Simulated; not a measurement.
System: fcc Rh. Method: PBEsol (plane waves, PAW).

Settings: plane-wave cutoff 520 eV, 30×30×30 k mesh, Fermi–Dirac smearing of 0.06 eV, no spin polarisation, scalar-relativistic PAW data made under PBE.

Computed at the level's own relaxed cell.

Hill averages of the elastic tensor: K = 295.3 GPa, G = 174.7 GPa. Volume 13.501 Å³/atom, mean atomic mass 102.906 u.

**Question.** Work out the density, the sound velocities of a polycrystal and the elastic Debye temperature, and Pugh's ratio at this level.

**Answer.** ρ = 1.66054 × 102.906/13.501 = 12.657 g/cm³. v_l = √[(K + 4G/3)/ρ] = 6.460 km/s and v_t = √(G/ρ) = 3.715 km/s. The mean follows from 3/v_m³ = 1/v_l³ + 2/v_t³: v_m = 4.126 km/s. Θ_D = (ħ/k_B) v_m (6π²/V)^(1/3) = 76.38 K Å s/km × 4.126 × 1.6369 Å⁻¹ = 516 K, counting all atoms of the cell. K/G = 1.69, to be set beside Pugh's rough bound of 1.75 between brittle and ductile metals.
